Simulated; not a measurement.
We consider rock-salt SrSe, described by PBE (PAW).

Total energies, extrapolated to zero smearing (they compare only within this program, potentials and cutoff):

```tsv
system	energy (eV/atom)
rock-salt SrSe, relaxed	-4508.7223
fcc Sr	-3544.2209
trigonal Se	-5469.0796
```

Problem. Work out the enthalpy of formation per atom.

Solution. ΔH_f ≈ ΔE = -4508.7223 − [1 × (-3544.2209) + 1 × (-5469.0796)]/2 = -2.072 eV/atom (0 K, no vibrations). The reference value is -1.999 eV/atom (measured, 298 K, copied from a table, unchecked, no zero-point or thermal correction; as tabulated in the CRC Handbook), a difference of -0.073 eV/atom.

The PAW data were made under PBE.

Note: an element that serves as reference relaxed to a cell well above its measured volume.

The program is a quantum-chemistry and plane-wave code.
